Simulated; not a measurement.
Species: C$_{7}$H$_{13}$ (charge 0, doublet). It need not be the lowest isomer of its formula. SMILES: C(=C)CC[CH]CC
Structure (B3LYP-D3(BJ)/def2-TZVP minimum search):
```xyz
20

C      2.9475     0.5524    -0.4242
C      2.2199    -0.7439    -0.0286
C      1.1471    -0.5389     0.9835
C     -0.2917    -0.7435     0.6723
C     -0.8866     0.3617    -0.2425
C     -2.3186     0.1024    -0.5868
C     -3.3391     0.8829    -0.2545
H      2.2556     1.2688    -0.8703
H      3.3970     1.0261     0.4507
H      3.7435     0.3511    -1.1445
H      1.7981    -1.2112    -0.9238
H      2.9691    -1.4484     0.3573
H      1.4224    -0.0954     1.9342
H     -0.8834    -0.7834     1.5894
H     -0.4319    -1.7060     0.1631
H     -0.7873     1.3317     0.2501
H     -0.2907     0.4058    -1.1600
H     -2.5149    -0.8163    -1.1353
H     -3.1897     1.8052     0.2962
H     -4.3579     0.6332    -0.5220
```
Charge 0, spin multiplicity 2.


Quantity: enthalpy of formation at 298 K (from the atomisation energy, B3LYP-D3(BJ)/def2-TZVP harmonic zero-point and thermal terms from the program, and the atoms' enthalpies of formation in the G2/97 table; no spin-orbit terms, and no core term in the frozen-core levels), in eV. Cores are frozen in the correlated levels unless marked. UHF or UKS for open shells. Spin-orbit coupling is left out. Non-relativistic. The coupled-cluster limit lacks core correlation, which all-electron functionals hold. CBS(X,Y): correlation extrapolated as X^-3; Hartree-Fock from the larger set. [CCSD(T)-MP2]/basis is that difference in the basis named.

```json
[
 {"level": "HF/cc-pVQZ", "program": "unnamed code", "enthalpy of formation at 298 K (eV)": "21.51"},
 {"level": "r2SCAN-D3(BJ)/def2-TZVPD", "program": "unnamed code + dftd3", "enthalpy of formation at 298 K (eV)": "1.13"},
 {"level": "B97M-V/def2-TZVPD", "program": "unnamed code", "enthalpy of formation at 298 K (eV)": "1.42"},
 {"level": "PBE0/def2-TZVPD", "program": "unnamed code", "enthalpy of formation at 298 K (eV)": "1.02"},
 {"level": "CAM-B3LYP-D3(BJ)/def2-TZVPD", "program": "unnamed code + dftd3", "enthalpy of formation at 298 K (eV)": "1.09"},
 {"level": "LC-wPBE/def2-TZVPD", "program": "unnamed code", "enthalpy of formation at 298 K (eV)": "1.48"},
 {"level": "B2GP-PLYP-D4/def2-TZVPD", "program": "unnamed code + dftd4", "enthalpy of formation at 298 K (eV)": "2.44"},
 {"level": "PBE-QIDH/def2-TZVPD", "program": "unnamed code", "enthalpy of formation at 298 K (eV)": "1.74"},
 {"level": "CCSD(T)/STO-3G", "program": "unnamed code", "enthalpy of formation at 298 K (eV)": "-2.35"},
 {"level": "RI-MP2/CBS(cc-pVTZ,cc-pVQZ)+[CCSD(T)-MP2]/cc-pVTZ", "program": "unnamed code", "enthalpy of formation at 298 K (eV)": "1.55"}
]
```
